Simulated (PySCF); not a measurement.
# CISD/STO-6G run of SiH2S (SMILES [SiH]S)

What is the vertical ionisation energy of SiH2S at CISD/STO-6G? Input form: a Python script.

Program for the calculation: PySCF 2.14.0.

10 further runs of the same task are left out: 1 that didn't finish, 9 set aside as unsound or not needed.

## 1. The structure to begin with

SiH2S has 4 atoms, charge 0, and is taken as a singlet. SMILES: `[SiH]S`. The coordinates come from a PBE0-D4/def2-TZVP relaxation.

Bond lengths: Si1–S2 2.115 Å, Si1–H3 1.525 Å, S2–H4 1.346 Å. Angles: Si1–S2–H4 97.5°, S2–Si1–H3 89.3°.

## 2. A single-point energy at CISD/STO-6G

job.py reads:

```python
from pyscf import gto, scf, ci

system = gto.M(
    atom='''
Si  -0.262800  -1.074400   0.161100
S    0.190500   0.958800  -0.206600
H    1.017500  -1.190800   0.981400
H   -0.889700   1.246000  -0.956200
''',
    spin=0,
    verbose=3,
    max_memory=1860,
    basis='sto-6g',
    charge=0,
)

mf = scf.RHF(system)
mf.conv_tol = 1e-10
mf.kernel()
if not mf.converged:
    mf = mf.newton().run(mf.mo_coeff, mf.mo_occ)

cisd = ci.CISD(mf, frozen=10)
cisd.kernel()
etot = cisd.e_tot
print('E(%s) = %.9f' % ('CISD', etot))
```

Run with:

```sh
$ OMP_NUM_THREADS=1 python job.py
```

Log:

```text
converged SCF energy = -685.172536574736
E(RCISD) = -685.2515821302543  E_corr = -0.07904555551790171
E(CISD) = -685.251582130
```

Wall time 1.1 s (1 thread of Intel Xeon Platinum 8259CL at 2.50GHz (Skylake/Cascade Lake), shared host); peak memory 0.1 GiB.

## 3. The doublet cation

job.py reads:

```python
from pyscf import gto, scf, ci

molecule = gto.Mole()
molecule.atom = '''
Si    -0.262800    -1.074400     0.161100
S      0.190500     0.958800    -0.206600
H      1.017500    -1.190800     0.981400
H     -0.889700     1.246000    -0.956200
'''
molecule.basis = 'sto-6g'
molecule.spin = 1
molecule.verbose = 3
molecule.max_memory = 1860
molecule.charge = 1
molecule.build()

hf = scf.UHF(molecule)
hf.conv_tol = 1e-10
hf.kernel()
if not hf.converged:
    hf = hf.newton().run(hf.mo_coeff, hf.mo_occ)

cisd = ci.CISD(hf, frozen=10)
cisd.kernel()
e_final = cisd.e_tot
print('E = %.10f Eh' % e_final)
```

Run with:

```sh
$ OMP_NUM_THREADS=1 python job.py
```

Log:

```text
converged SCF energy = -684.966434455156  <S^2> = 0.77027118  2S+1 = 2.0201695
E(UCISD) = -685.055720582768  E_corr = -0.0892861276122337
E = -685.0557205828 Eh
```

Run time: 1.3 s. Hardware: 1 thread of Intel Xeon Platinum 8259CL at 2.50GHz (Skylake/Cascade Lake), shared host; peak memory 0.1 GiB.

## 4. What came out

At CISD/STO-6G, 10 core orbitals frozen:

| quantity | value |
| --- | --- |
| singlet SiH2S: total energy | -685.25158 Eh |
| singlet SiH2S: dipole moment (Hartree–Fock density) | 1.25 D |
| singlet SiH2S: HOMO energy (Hartree–Fock orbitals) | -6.14 eV |
| singlet SiH2S: LUMO energy (Hartree–Fock orbitals) | 5.96 eV |
| singlet SiH2S: HOMO–LUMO gap (Hartree–Fock orbitals) | 12.10 eV |
| singlet SiH2S: correlation energy (10 core orbitals frozen) | -79.0 mEh |
| doublet cation: total energy | -685.05572 Eh |
| doublet cation: HOMO energy (Hartree–Fock orbitals) (highest over α and β) | -14.92 eV |
| doublet cation: LUMO energy (Hartree–Fock orbitals) (lowest over α and β) | -5.05 eV |
| doublet cation: correlation energy (10 core orbitals frozen) | -89.3 mEh |
| doublet cation: ⟨S²⟩ of the reference determinant | 0.770 |
| vertical ionisation energy (to the doublet cation) | 5.330 eV |

In words: The vertical ionisation energy comes to 5.33 eV (514 kJ/mol). In a minimal basis such a difference can be off by several eV, whatever the method.
